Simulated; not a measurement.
Molecular dynamics of CH₃BN

Input file:

```yaml
crystal:
  periodic: [false, false, false]
  atoms:
    - { symbol: C, position_ang: [-0.312215, 0.375804, -0.220633] }
    - { symbol: B, position_ang: [0.59719, -0.676582, 0.438513] }
    - { symbol: "N", position_ang: [1.373503, -1.598897, 0.992069] }
    - { symbol: H, position_ang: [-1.077488, 0.751505, 0.472251] }
    - { symbol: H, position_ang: [0.257758, 1.230467, -0.609774] }
    - { symbol: H, position_ang: [-0.838748, -0.082297, -1.072426] }
magnetization:
  spin_polarized: true
  initial_magnetization: 1
basis:
  gaussian: { orbitals: STO-3G }
hamiltonian:
  xc: pbe0
  dispersion: d4
md:
  timestep: 0.5
  n_steps: 400
  ensemble: nvt_nose_hoover
  temperature: 1000.0
  initial_velocities: maxwell_boltzmann
  seed: 772725
```

Command:

```bash
$ dft run input.yaml --threads 1 --pin off --max-ram 2048MiB --backend cpu --events-out ev --progress --plain --runs-dir out
```

It starts from a relaxed structure.

Output, in part (step lines, the closing report, with atoms numbered from 0):

```
md step     0: t =     0.00 fs  T =  1000.0 K  F+E_penalty+E_count = -3204.96338137 eV  E_kin = 0.517040 eV  conserved = -3204.44634137 eV  (141 SCF iters)
[... lines left out ...]
Total energy: -3204.46043804 eV, -117.7617490367 hartree
Atom 0 at    -0.322334     0.379804    -0.290874 Å, force     1.443992    -1.873006     2.635795 eV/Å
Atom 1 at     0.628609    -0.616305     0.643045 Å, force    -2.638000     2.968979    -2.897876 eV/Å
Atom 2 at     1.372760    -1.638121     0.914293 Å, force     1.080347    -1.336261     0.723952 eV/Å
Atom 3 at    -1.148386     0.709911     0.314213 Å, force    -0.287783     1.134132     1.074251 eV/Å
Atom 4 at     0.177612     1.194448    -0.790921 Å, force     0.472044     0.599932     0.015877 eV/Å
Atom 5 at    -0.893748    -0.153709    -1.008957 Å, force    -0.070599    -1.493775    -1.551999 eV/Å
Dipole moment:    -0.287477     0.352147    -0.055159 e Å
```

The steps, from the saved trajectory:

| time (fs) | T (K) | potential energy less start (eV) | conserved less start (meV/atom) |
| --- | --- | --- | --- |
| 0 | 1000 | 0.000 | 0.00 |
| 6.5 | 515 | 0.252 | 0.23 |
| 13 | 323 | 0.354 | 0.36 |
| 19.5 | 786 | 0.115 | 0.01 |
| 26 | 398 | 0.320 | 0.14 |
| 32.5 | 229 | 0.411 | 0.34 |
| 39 | 549 | 0.249 | 0.17 |
| 45.5 | 481 | 0.292 | 0.09 |
| 52 | 473 | 0.304 | 0.27 |
| 58.5 | 745 | 0.178 | 0.30 |
| 65 | 723 | 0.206 | 0.19 |
| 71.5 | 817 | 0.174 | 0.15 |
| 78 | 610 | 0.301 | 0.41 |
| 84.5 | 401 | 0.424 | 0.30 |
| 91 | 623 | 0.322 | 0.08 |
| 97.5 | 481 | 0.415 | 0.39 |
| 104 | 419 | 0.463 | 0.42 |
| 110.5 | 934 | 0.221 | 0.08 |
| 117 | 691 | 0.381 | 0.43 |
| 123.5 | 735 | 0.386 | 0.49 |
| 130 | 1093 | 0.231 | 0.16 |
| 136.5 | 1022 | 0.309 | 0.17 |
| 143 | 936 | 0.385 | 0.50 |
| 149.5 | 602 | 0.580 | 0.45 |
| 156 | 656 | 0.568 | 0.15 |
| 162.5 | 569 | 0.631 | 0.48 |
| 169 | 704 | 0.580 | 0.72 |
| 175.5 | 1267 | 0.308 | 0.31 |
| 182 | 1129 | 0.407 | 0.49 |
| 188.5 | 1227 | 0.380 | 0.76 |
| 195 | 1078 | 0.469 | 0.53 |

The run went to its last step. The conserved energy stayed within 0.83 meV per atom of its start (net change 0.42 meV per atom), so the integration is sound. The mean temperature of the second half is 12 % below the set value. A run of 0.2 ps of so small a system gives no equilibrium averages. Limits of this set-up: minimal basis.

The same pairs are bonded in the first frame and the last. Pairs count as bonded within 1.25 times the sum of covalent radii (0.12 Å more for H–H).

Last frame:

```xyz
6
Properties=species:S:1:pos:R:3
C -0.322 0.380 -0.291
B 0.629 -0.616 0.643
N 1.373 -1.638 0.914
H -1.148 0.710 0.314
H 0.178 1.194 -0.791
H -0.894 -0.154 -1.009
```

Time of the run: 16 min on 1 thread of Arm Neoverse N1, with other jobs on the host, peak memory 0.089 GiB.
